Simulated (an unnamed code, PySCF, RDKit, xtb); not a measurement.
# Solving CH2F, step by step, part 2 of 2

Only the formula CH2F is given (odd number of electrons). Aim: find the structure of lowest free energy at 298.15 K, then its properties.

xtb, the unnamed code and PySCF; isolated molecules. Earlier steps stand in the parts before.

**14. The cation at the same geometry (PBE0/def2-TZVPD)**

input.yaml

```yaml
crystal:
  periodic: [false, false, false]
  atoms:
    - {symbol: C, position_ang: [-0.126337, 0.113784, 0.865249]}
    - {symbol: F, position_ang: [0.972396, -0.244298, 0.205279]}
    - {symbol: H, position_ang: [-0.698245, 0.909045, 0.405887]}
    - {symbol: H, position_ang: [-0.114774, -0.101381, 1.925486]}
basis:
  gaussian:
    orbitals: def2-TZVPD
total_charge: 1
hamiltonian:
  xc: {name: PBE0}
magnetization:
  spin_polarized: false
```

The run is started by

```bash
$ dft run input.yaml --threads 1 --pin off --max-ram 2610MiB --events-out events.jsonl --progress --plain --runs-dir runs
```

The log of the run:

```text
Warning: RAYON_NUM_THREADS=1 ignored (pool sized by the plan → 1); use --threads N
Functional definition: PBE0
  name "PBE0"
  parameter a = 0.25
  parameter kappa = 0.804
  parameter beta = 0.06672455060314922
  exchange = (1 - a)*pbe_x(kappa = kappa, mu = beta*pi^2/3) + a*exact_x
  correlation = pbe_c(beta = beta)
473 factors; their error is unknown
mean field evaluation 1: about -3765.3125 eV, gradient 7.2e1 eV
mean field evaluation 2: about -3731.7137 eV, gradient 1.6e2 eV
mean field evaluation 4: about -3772.4312 eV, gradient 4.2e0 eV
mean field evaluation 8: about -3772.4674 eV, gradient 1.2e-2 eV
mean field evaluation 16: about -3772.4575 eV, gradient 8.6e-5 eV
mean field -3772.45749589 eV, -138.6352559104 hartree, gradient 8.6e-5 eV, S^2 0.000000; 0 other end points of the search recorded, 0 dependent functions left out
reference -3772.45751941 eV, -138.6352567746 hartree; 8, 8 occupied and 87, 87 virtual orbitals, 473 factors
Total energy: -3772.45751941 eV, -138.6352567746 hartree
```

It took 2 s on 1 thread of Intel Xeon at 2.50GHz (Skylake/Cascade Lake), shared host.

Difference from the parent: 9.61 eV. Only this spin of the product was run; a higher spin can lie lower.

**15. The anion at the same geometry (PBE0/def2-TZVPD)**

input.yaml

```yaml
crystal:
  periodic: [false, false, false]
  atoms:
    - symbol: C
      position_ang: [-0.126337, 0.113784, 0.865249]
    - symbol: F
      position_ang: [0.972396, -0.244298, 0.205279]
    - symbol: H
      position_ang: [-0.698245, 0.909045, 0.405887]
    - symbol: H
      position_ang: [-0.114774, -0.101381, 1.925486]
basis:
  gaussian:
    orbitals: def2-TZVPD
total_charge: -1
hamiltonian:
  xc: {name: PBE0}
scf:
  lower_state_search: off
```

The run is started by

```bash
$ dft run input.yaml --threads 1 --pin off --max-ram 2610MiB --events-out events.jsonl --progress --plain --runs-dir runs
```

The log of the run, cut to the lines that bear on the results:

```text
Warning: RAYON_NUM_THREADS=1 ignored (pool sized by the plan → 1); use --threads N
[... 2 set-up lines as earlier in the session ...]
[...]
473 factors; their error is unknown
[...]
mean field -3781.21249661 eV, -138.9569962526 hartree, gradient 6.8e-6 eV, S^2 0.000000; 0 other end points of the search recorded, 0 dependent functions left out
reference -3781.21252241 eV, -138.9569972006 hartree; 9, 9 occupied and 86, 86 virtual orbitals, 473 factors
Total energy: -3781.21252241 eV, -138.9569972006 hartree
Checks for a lower state left out: stability, starts, cluster_reference, orbital_swaps, neighbouring_geometries, increment
```

It took 1.3 s on 1 thread of Intel Xeon at 2.50GHz (Skylake/Cascade Lake), shared host.

Parent less the species with the added electron: -0.85 eV. The extra electron isn't bound at this geometry, so the number measures the basis, not the molecule.

**16. Polarisability (PBE0/def2-SVPD)**

calc.py

```python
import numpy
from pyscf import gto, dft
from pyscf.prop.polarizability import uks

system = gto.M(
    atom=[
    ('C', (-0.126337, 0.113784, 0.865249)),
    ('F', (0.972396, -0.244298, 0.205279)),
    ('H', (-0.698245, 0.909045, 0.405887)),
    ('H', (-0.114774, -0.101381, 1.925486)),
],
    max_memory=1860,
    basis='def2-svpd',
    verbose=3,
    charge=0,
    spin=1,
)

myscf = dft.UKS(system, xc='pbe0')
myscf = myscf.density_fit(auxbasis='def2-universal-jkfit')
myscf.max_cycle = 100
myscf.grids.level = 3
myscf.kernel()
if not myscf.converged:
    myscf = myscf.newton().run(myscf.mo_coeff, myscf.mo_occ)

e_tot = myscf.e_tot
print('E(%s) = %.9f' % ('PBE0', e_tot))
pol = uks.Polarizability(myscf)
alpha = pol.polarizability()
print('isotropic polarizability %.4f bohr^3' % (numpy.trace(alpha) / 3))
alpha_w = pol.polarizability_with_freq(freq=0.0773)
```

The run is started by

```bash
$ OMP_NUM_THREADS=1 python calc.py
```

The log of the run:

```text
WARN: HOMO -0.161228576351756 >= LUMO -0.161228576351756

converged SCF energy = -138.830496393055  <S^2> = 0.75408136  2S+1 = 2.0040772
E(PBE0) = -138.830496393
isotropic polarizability 15.4830 bohr^3
```

**17. The quartet at the same geometry (PBE0/def2-TZVPD)**

input.yaml

```yaml
crystal:
  periodic: [false, false, false]
  atoms:
    - {symbol: C, position_ang: [-0.126337, 0.113784, 0.865249]}
    - {symbol: F, position_ang: [0.972396, -0.244298, 0.205279]}
    - {symbol: H, position_ang: [-0.698245, 0.909045, 0.405887]}
    - {symbol: H, position_ang: [-0.114774, -0.101381, 1.925486]}
basis:
  gaussian:
    orbitals: def2-TZVPD
magnetization:
  spin_polarized: true
  initial_magnetization: 3
hamiltonian:
  xc: pbe0
```

The run is started by

```bash
$ dft run input.yaml --threads 1 --pin off --max-ram 2610MiB --events-out events.jsonl --progress --plain --runs-dir runs
```

The log of the run, cut to the lines that bear on the results:

```text
Warning: RAYON_NUM_THREADS=1 ignored (pool sized by the plan → 1); use --threads N
[... 7 set-up lines as earlier in the session ...]
473 factors; their error is unknown
mean field evaluation 1: about -3768.8080 eV, gradient 2.6e1 eV
mean field evaluation 2: about -3763.1228 eV, gradient 4.6e1 eV
mean field evaluation 4: about -3772.2089 eV, gradient 3.6e0 eV
mean field evaluation 8: about -3772.3104 eV, gradient 3.6e-1 eV
mean field evaluation 16: about -3772.3463 eV, gradient 1.4e-1 eV
mean field evaluation 32: about -3772.3466 eV, gradient 5.3e-5 eV
mean field evaluation 64: about -3772.2769 eV, gradient 3.1e-1 eV
mean field -3772.34662473 eV, -138.6311814704 hartree, gradient 1.0e-5 eV, S^2 3.754321; 5 other end points of the search recorded, 0 dependent functions left out
reference -3772.34665185 eV, -138.6311824669 hartree; 10, 7 occupied and 85, 88 virtual orbitals, 473 factors
Total energy: -3772.34665185 eV, -138.6311824669 hartree
```

Run time: 15 s. Hardware: 1 thread of Intel Xeon at 2.50GHz (Skylake/Cascade Lake), shared host.

It lies 9.72 eV above the doublet.

**18. Stability of the SCF solution (PBE0/def2-SVP)**

input.py

```python
# [CH2]F
from pyscf import gto, dft

system = gto.M(
    atom='C -0.126337 0.113784 0.865249; F 0.972396 -0.244298 0.205279; H -0.698245 0.909045 0.405887; H -0.114774 -0.101381 1.925486',
    max_memory=1860,
    charge=0,
    verbose=3,
    basis='def2-svp',
    spin=1,
)

ks = dft.UKS(system, xc='pbe0')
ks = ks.density_fit(auxbasis='def2-universal-jkfit')
ks.max_cycle = 100
ks.grids.level = 3
ks.kernel()
if not ks.converged:
    ks = ks.newton().run(ks.mo_coeff, ks.mo_occ)

etot = ks.e_tot
print('E(%s) = %.9f' % ('PBE0', etot))
mo_i, mo_e, stable_i, stable_e = ks.stability(internal=True, external=True, return_status=True)
print('stable: internal', stable_i, 'external', stable_e)
```

The run is started by

```bash
$ OMP_NUM_THREADS=1 python input.py
```

The log of the run:

```text
WARN: HOMO -0.159314244901553 >= LUMO -0.159314244901553

converged SCF energy = -138.817772575238  <S^2> = 0.75374076  2S+1 = 2.0037373
E(PBE0) = -138.817772575
<class 'pyscf.df.df_jk.DFUKS'> wavefunction is stable in the internal stability analysis
<class 'pyscf.df.df_jk.DFUKS'> wavefunction is stable in the real -> complex stability analysis
<class 'pyscf.df.df_jk.DFUKS'> wavefunction has an UHF/UKS -> GHF/GKS instability
stable: internal True external False
```

The stability test raises a flag; for an open shell a flag towards a general spinor solution can be the free rotation of the spin.

**19. Results**

The summary covers parts 1 to 2.

| quantity | value |
| --- | --- |
| lowest structure found | [CH2]F, doublet, Cs |
| funnel | 11 starts, 2 minima at GFN2-xTB, 2 screening runs, 1 relaxed, 1 ranked |
| harmonic wavenumbers, lowest and highest (PBE0-D4/def2-TZVP) | 515 and 3304 cm⁻¹ |
| rotational constants, same geometry | 8.801, 1.042, 0.9382 cm⁻¹ |
| dipole moment (PBE0/def2-TZVPD) | 1.27 D |
| HOMO energy (highest over α and β) (PBE0/def2-TZVPD) | -6.46 eV |
| LUMO energy (lowest over α and β) (PBE0/def2-TZVPD) | -1.33 eV |
| lowest excitation (TD-PBE0/def2-SVPD) | 5.86 eV (f = 0.022) |
| strongest of the states computed, same level | 8.43 eV (f = 0.022) |
| vertical ionisation energy (to the singlet cation) | 9.61 eV |
| vertical electron affinity | -0.85 eV (unbound: the value depends on the basis) |
| vertical quartet less doublet | +9.72 eV |

**Reading.** The lowest structure found is `[CH2]F`. Only this structure reached the final ranking, so no rival was compared at the last level. The stability test raises a flag; for an open shell a flag towards a general spinor solution can be the free rotation of the spin. The search is not exhaustive (a finite list of starts, one conformer a finalist), so a lower isomer can't be ruled out.
